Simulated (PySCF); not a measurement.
Gas-phase reaction: 2 (CH₃)₃Si + 4 SiF₄ + F₂ = 6 CH₃SiF₃

Energies from PySCF, thermal terms from the rigid-rotor harmonic-oscillator model, ideal gas at 1 bar. † marks an energy on the PBE0/def2-TZVP geometry and frequencies. MP2 freezes the core. Open shells (unrestricted): (CH₃)₃Si (multiplicity 2); the rest are closed-shell singlets. (CH₃)₃Si: computed as isolated molecules; such fragments, hydroxides, amides, oligomers or adducts are transient or little studied in the gas. MP2 isn't extrapolated to the basis-set limit.

| level | ΔH°(298 K), kJ |
|---|---|
| M06-2X/def2-TZVP† | -1288 |
| MP2/def2-TZVPP† | -1300 |
| PBE0/def2-QZVP† | ___ |
| r2SCAN/def2-TZVP† | ___ |
| LDA/def2-TZVP† | -1295 |
| ωB97X-V/def2-TZVP† | ___ |

**Question.** What belongs in the gaps?

**Answer.** 
- PBE0/def2-QZVP†, ΔH°(298 K), kJ: -1253
- r2SCAN/def2-TZVP†, ΔH°(298 K), kJ: -1253
- ωB97X-V/def2-TZVP†, ΔH°(298 K), kJ: -1291
